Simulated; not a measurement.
Input file:

```yaml
crystal:
  periodic: [false, false, false]
  atoms:
    - {symbol: B, position_ang: [0.000000, 0.000000, 0.000000]}
    - {symbol: Cl, position_ang: [0.000000, 0.000000, 1.696600]}
basis:
  gaussian: {orbitals: 6-31G, fitting: {mean_field: def2-universal-jkfit}}
total_charge: 1
magnetization: {spin_polarized: true, initial_magnetization: 3}
correlation: {method: ccsd_t, electrons: outside_noble_gas}
output: {forces: true}
```

```sh
$ dft run in.yaml --threads 1 --pin off --events-out ev --progress --plain --max-ram 2393MiB
```

Output:

```
203 factors; integrals over basis functions are off by at most 1.8e-3 eV
mean field evaluation 1: about -13157.5353 eV, gradient 7.8e0 eV
mean field evaluation 2: about -13158.3671 eV, gradient 3.3e0 eV
mean field evaluation 4: about -13158.6065 eV, gradient 3.5e-1 eV
mean field evaluation 8: about -13158.6548 eV, gradient 3.1e-1 eV
mean field evaluation 16: about -13158.6234 eV, gradient 3.3e0 eV
mean field evaluation 32: about -13158.5919 eV, gradient 1.3e0 eV
mean field evaluation 64: about -13158.8809 eV, gradient 1.9e-1 eV
mean field evaluation 96: about -13158.6088 eV, gradient 1.6e-2 eV
mean field evaluation 128: about -13158.3672 eV, gradient 3.3e0 eV
mean field evaluation 160: about -13158.8766 eV, gradient 5.2e-1 eV
mean field -13158.88138853 eV, -483.5799716181 hartree, gradient 1.0e-6 eV, S^2 3.751677; 11 other end points of the search recorded, 0 dependent functions left out
determinant -13158.88138853 eV, -483.5799716181 hartree, with singles and doubles -13160.23737602 eV, -483.6298032393 hartree
determinant -13158.60881603 eV, -483.5699547638 hartree, with singles and doubles -13159.92928148 eV, -483.6184809740 hartree
determinant -13155.82269601 eV, -483.4675667415 hartree, with singles and doubles -13157.08931486 eV, -483.5141141255 hartree
determinant -13158.88138853 eV, -483.5799716181 hartree, with singles and doubles -13160.27458601 eV, -483.6311706815 hartree
determinant -13158.60881603 eV, -483.5699547638 hartree, with singles and doubles -13159.94003764 eV, -483.6188762557 hartree
6 core orbitals not correlated: weight in the atoms' cores, before any rotation towards them, 1.000 or more for the frozen orbitals, at most 0.000 for the correlated occupied ones
reference -13158.88138853 eV, -483.5799716181 hartree; 6, 3 occupied and 10, 13 virtual orbitals, 203 factors
second order -1.05823737 eV of doubles, -0.00000000 eV of singles
cycle   1  -1.39319962 eV  change   -2.1e-6 eV  update   3.5e-6
cycle   2  -1.39320163 eV  change   -2.0e-6 eV  update   2.2e-6
cycle   3  -1.39320118 eV  change    4.6e-7 eV  update   6.2e-7
cycle   4  -1.39320079 eV  change    3.8e-7 eV  update   4.1e-7
cycle   5  -1.39320071 eV  change    8.5e-8 eV  update   3.3e-7
cycle   6  -1.39320048 eV  change    2.3e-7 eV  update   2.6e-7
perturbative correction -0.06721543 eV, -0.0024701215 hartree
the calculation of the forces begins
Total energy: -13160.34180443 eV, -483.6336409128 hartree
Atom 0 at     0.000000     0.000000     0.000000 Å, force    -0.000000     0.000000    -5.879165 eV/Å
Atom 1 at     0.000000     0.000000     1.696600 Å, force     0.000000    -0.000000     5.879165 eV/Å
Dipole moment:    -0.000000     0.000000    -0.149473 e Å
```

Forces (eV/Å):
```
B    0.000  0.000 -5.879
Cl   0.000  0.000  5.879
```

Ran on 1 thread of Arm Neoverse V2, shared host: 0.75 s wall, 0.15 GiB peak host memory.
